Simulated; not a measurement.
Input file for the program: R-r2SCAN/def2-TZVPPD on CH2O2 (SMILES O=CO) with ghost functions, monomers drawn apart or pushed together. Files ending in .json are basis or fitting sets from the Basis Set Exchange.

Input:
```yaml
crystal:
  periodic: [false, false, false]
  atoms:
    - {symbol: O, position_ang: [-1.00748904, -0.79985214, 3.57511399]}
    - {symbol: C, position_ang: [-0.20733683, -0.06178146, 4.10070508]}
    - {symbol: O, position_ang: [0.86571775, 0.45423163, 3.52877624]}
    - {symbol: H, position_ang: [-0.29388148, 0.26850560, 5.14678344]}
    - {symbol: H, position_ang: [0.92092390, 0.11881558, 2.56474763]}
basis:
  gaussian:
    orbitals: def2-TZVPPD.json
    ghost_atoms:
      - {symbol: C, position_ang: [-0.28242667, 0.21700349, 0.09658969]}
      - {symbol: N, position_ang: [0.80152730, -0.51392106, 0.77009952]}
      - {symbol: H, position_ang: [0.03996410, 1.24075050, -0.09343873]}
      - {symbol: H, position_ang: [-1.14173288, 0.24601657, 0.76498396]}
      - {symbol: H, position_ang: [-0.59079913, -0.23331086, -0.85141625]}
      - {symbol: H, position_ang: [1.62335655, -0.58019736, 0.18075694]}
      - {symbol: H, position_ang: [0.50019348, -1.45764737, 0.98961552]}
hamiltonian:
  xc: {name: r2SCAN}
scf: {lower_state_search: off}
```

Output:

```
WARN dft: RAYON_NUM_THREADS=1 ignored (pool sized by the plan → 1); use --threads N
Functional definition: r2SCAN
these checks for a lower state are left out or cut short: stability, starts, cluster_reference, orbital_swaps, neighbouring_geometries, increment
integrals: 0.24 GiB planned
1253 factors; their error is unknown
mean field: 1.83 GiB planned
mean field evaluation 1: about -5158.0837 eV, gradient 5.7e1 eV
mean field evaluation 2: about -5144.6036 eV, gradient 1.0e2 eV
mean field evaluation 4: about -5163.3002 eV, gradient 7.7e0 eV
mean field evaluation 8: about -5163.3863 eV, gradient 4.3e-1 eV
mean field evaluation 16: about -5163.3865 eV, gradient 8.7e-6 eV
mean field -5163.38653368 eV, -189.7509552438 hartree, gradient 8.7e-6 eV, S^2 0.000000; 0 other end points of the search recorded, 0 dependent functions left out
reference -5163.38655122 eV, -189.7509558883 hartree; 12, 12 occupied and 298, 298 virtual orbitals, 1253 factors
Total energy: -5163.38655122 eV, -189.7509558883 hartree
Checks for a lower state left out: stability, starts, cluster_reference, orbital_swaps, neighbouring_geometries, increment
```

The run converged.

Cost: about 3 core-seconds (a rough figure).
